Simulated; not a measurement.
hcp Os was calculated with HSE06-D3(BJ) (plane waves, PAW).

The input as run:

Input:
```yaml
crystal:
  lattice:
    - [1.3379481806, -2.3173942268, 0.0]
    - [1.3379481806, 2.3173942268, 0.0]
    - [0.0, 0.0, 4.2347559876]
  atoms:
    - { symbol: Os, position: [0.3333333333, 0.6666666667, 0.25] }
    - { symbol: Os, position: [0.6666666667, 0.3333333333, 0.75] }
basis:
  ecutwfc: 460
  ecutrho_ratio: 4
  xc_grid: 2
kpoints:
  mp_grid: { grid: [12, 12, 6] }
hamiltonian:
  xc: hse06
  dispersion: d3bj
  pseudopotentials: { kind: paw }
scf:
  occupations: { method: fermi_dirac, width: 0.05 }
output:
  forces: true
  stress: true
  eigenvalues: true
relax:
  f_tol: 0.01
  escape_saddle: false
  max_steps: 80
  cell: { stress_tol: 0.05, fix: [volume] }
```

Excerpt of the program's output:

```
Relaxation: its limit of steps is 80 (relax.max_steps)
Crystal: 2 atoms, lattice volume = 26.260 Å³
Basis set: ecut = 460 eV, 591 PW (Γ), exchange–correlation on 40×40×60 points (8 copies of the dense FFT grid, shifted against one another)
Bands: 20, of which v1, the nominal top of the filled ones, is band 16 counted from 1 (15 counted from 0)
Symmetry: 24 space group operations
Space group: P63/mmc (ITA 194), of the structure as read, at distance tolerance 3.0e-5 Å
k-points: 76 of 864
SCF iter   1: F=—  HF=-22770.802811 eV  |F-HF|=—  |Δ(HF+E_count)|=         —  Δρ=1.26e-2  dr2=2.45e-2
SCF iter   2: F=—  HF=-22770.799756 eV  |F-HF|=—  |Δ(HF+E_count)|=   3.05e-3  Δρ=7.09e-3  dr2=7.46e-3
  ...
SCF 1 converged in 7 iterations: F = -22770.799096 eV  dr2 = 1.29e-11
Crystal: 2 atoms, lattice volume = 26.260 Å³
Initial density: handed on by an earlier stage of this run
  ...
Crystal: 2 atoms, lattice volume = 26.260 Å³
SCF 4 converged in 2 iterations: F = -22773.637684 eV  dr2 = 1.08e-11
Crystal: 2 atoms, lattice volume = 26.260 Å³
Crystal: 2 atoms, lattice volume = 26.260 Å³
SCF 6 converged in 5 iterations: F = -22773.637572 eV  dr2 = 8.19e-12
Crystal: 2 atoms, lattice volume = 26.260 Å³
SCF 7 converged in 2 iterations: F = -22773.637572 eV  dr2 = 2.69e-12
Crystal: 2 atoms, lattice volume = 26.260 Å³
Crystal: 2 atoms, lattice volume = 26.260 Å³
SCF 9 converged in 4 iterations: F = -22773.637732 eV  dr2 = 4.26e-12
Crystal: 2 atoms, lattice volume = 26.260 Å³
SCF 10 converged in 3 iterations: F = -22773.637732 eV  dr2 = 1.20e-12
Crystal: 2 atoms, lattice volume = 26.260 Å³
SCF iter   1: F=—  HF=-22773.637732 eV  |F-HF|=—  |Δ(HF+E_count)|=         —  Δρ=7.25e-8  dr2=4.21e-13
SCF iter   2: F=-22773.637732 eV  HF=-22773.637732 eV  |F-HF|=1.09e-11  |Δ(HF+E_count)|=  3.64e-12  Δρ=2.46e-8  dr2=7.71e-14
SCF 11 converged in 2 iterations: F = -22773.637732 eV  dr2 = 7.71e-14
Free energy (F): -22773.637732 eV
Internal energy: -22773.630952 eV  (E = F + TS)
E sigma→0 (E₀):  -22773.634342 eV
Fermi energy:    27.733328 eV
--- Forces (eV/Å), atoms counted from 1 ---
  atom   1  Os    -0.00000000     0.00000000     0.00000000
  atom   2  Os     0.00000000    -0.00000000     0.00000000
--- Stress (GPa, compression-positive) ---
       13.062129       0.000000       0.000000
       -0.000000      13.062129       0.000000
        0.000000       0.000000      13.065684
  P = ⅓ Tr σ = 13.0633 GPa (130.633 kbar)
```

SCF 1 is a warm-up under PBE, so its energy doesn't compare with the later HSE06 ones: the drop after it comes from the change of functional, not from relaxation.

The cell is one volume of an energy–volume scan, off the minimum.

The PAW data were made under PBE.

Note: the run warned that the count of filled bands differs between k points.
